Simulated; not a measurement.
**Relative stability**

The two ends of one reaction step of CH3FOS2, closed shell (PBE0-D4/def2-TZVP).

A:

H1  (-0.931, -0.658, 0.495)
O2  (-0.147, -0.202, 0.887)
C3  (0.557, 0.365, -0.062)
S4  (1.966, 1.201, 0.499)
S5  (0.217, 0.343, -1.678)
H6  (-1.429, -0.762, -1.284)
F7  (-2.014, -1.213, -0.661)
H8  (1.782, 0.925, 1.803)
(Å)

B:

```csv
atom,x (Å),y (Å),z (Å)
H1,-1.4700,-0.9861,0.3514
O2,-0.1432,-0.1994,0.8840
C3,0.5405,0.3416,0.0438
S4,2.0075,1.2363,0.4331
S5,0.2214,0.3463,-1.6842
H6,-0.9050,-0.3908,-1.5703
F7,-2.1440,-1.3507,-0.2091
H8,1.8929,1.0029,1.7513
```

Basis: def2-TZVPP; cores frozen in the correlated methods. B3LYP uses VWN-RPA correlation.

(1) Which structure is lower at CCSD(T), and by how much? (An estimate is asked for; the value comes from the calculation.)

(2) Do the other methods give the same order? (A judgement: the text doesn't fix the answer.)

The T1 diagnostic stays at or below 0.016.

Answers

(1) The calculation gives: B, by 13.7 kJ/mol (electronic energy, against the other). By their contacts, A is a complex of CH₂OS₂ ([OH][C]([S])[SH]) + HF and B is a complex of CH₂OS₂ ([O][C]([SH])[SH]) + HF.

(2) Computed: Not all: SPW92 gives the other order.

```csv
method,E(B) − E(A) (kJ/mol)
SPW92,7.2
PBE-D4,-7.7
BLYP-D4,-14.7
r2SCAN-D4,-8.9
B97M-V,-12.6
PBE0-D4,-6.9
B3LYP-D4,-12.9
r2SCAN0-D4,-7.3
BHLYP-D4,-13.4
CAM-B3LYP-D4,-12.3
wB97X-V,-14.1
wB97M-V,-9.4
B2PLYP,-13.0
PBE-QIDH,-8.0
RPA on PBE,-15.6
HF,-24.6
MP2,-10.4
CCSD,-16.1
CCSD(T),-13.7
```

Labels in which every atom is bracketed show which atoms are joined, not bond orders.

For scale, one of the runs: CCSD(T)/def2-TZVPP, 219 basis functions (an equivalent command: `dft run in.yaml --threads 4`). Hardware: 4 CPU threads, shared host. Wall time 110 s; peak host memory 3.4 GiB.
